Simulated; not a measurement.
```yaml
crystal:
  periodic: [false, false, false]
  atoms:
    - {symbol: F, position_ang: [1.938561, -0.277213, 0.082513]}
    - {symbol: C, position_ang: [0.760494, 0.185692, -0.391150]}
    - {symbol: C, position_ang: [-0.472999, -0.669821, -0.278466]}
    - {symbol: F, position_ang: [-0.387651, -1.890607, 0.295016]}
    - {symbol: C, position_ang: [-0.297697, 0.517516, 0.599766]}
    - {symbol: F, position_ang: [-1.074985, 1.615050, 0.423892]}
    - {symbol: H, position_ang: [0.860744, 0.790746, -1.286440]}
    - {symbol: H, position_ang: [-1.180705, -0.625139, -1.099956]}
    - {symbol: H, position_ang: [-0.057164, 0.307377, 1.637625]}
basis:
  gaussian: {orbitals: cc-pVDZ}
hamiltonian: {xc: {name: wB97X-V}}
scf: {lower_state_search: light}
multiplicity: 3
output: {forces: true}
```

```sh
$ dft run in.yaml --threads 4 --pin off --events-out ev --progress --plain --max-ram 10444MiB
```

Shortened log:

```
Error: YAML parse error: error: line 17 column 1: unknown field `multiplicity`, expected one of crystal, accuracy, basis, kpoints, hamiltonian, magnetization, projection, total_charge, correlation, batch, efield, external_charges, scf, relax, neb, saddle, md, ramp, phonons, dielectric, real_time, elastic, magnetic_configurations, gw, evaluate, workflow, output, checkpoint, execution
15 | hamiltonian: {xc: {name: wB97X-V}}
16 | scf: {lower_state_search: light}
17 | multiplicity: 3
18 | output: {forces: true}
```

What is wrong with this run?

The input holds a key that doesn't belong there. The input was rejected before any iteration.
